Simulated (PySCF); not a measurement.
**Stationary points of CCl4**

All numbers come from PySCF, PBE0, basis C def2-TZVP, Cl def2-TZVP (no relativity, density fitting).

Relaxations began from a few typed shapes. The search is not exhaustive: other isomers or separated fragments can lie lower, and high-lying points may rest on an excited occupation.

Order these stationary points by electronic energy, lowest first, in kJ/mol from the lowest minimum.
A. singlet D4h: C–Cl 1.887 Å (×4); Cl–C–Cl 90.0° (×4), Cl–C–Cl 180.0° (×2)
B. singlet Td: C–Cl 1.763 Å (×4); Cl–C–Cl 109.5° (×6)

B (0.0), A (501.6).

Which of them are minima?

By energy in kJ/mol, 0.0: minimum; 501.6: saddle point, 2 imaginary modes.

Counting electrons, carbon keeps none of its valence electrons outside its bonds, so the VSEPR class is AX4 and the expected shape is tetrahedral (Td), as computed.

Time and hardware: of two timed runs behind this (inputs of 5 atoms), the shorter took 19 s of wall time and the longer 30 s, on 4 threads of AMD EPYC 9R45 (Zen 5) or Arm Neoverse V2. The hosts were shared, so the times are rough.
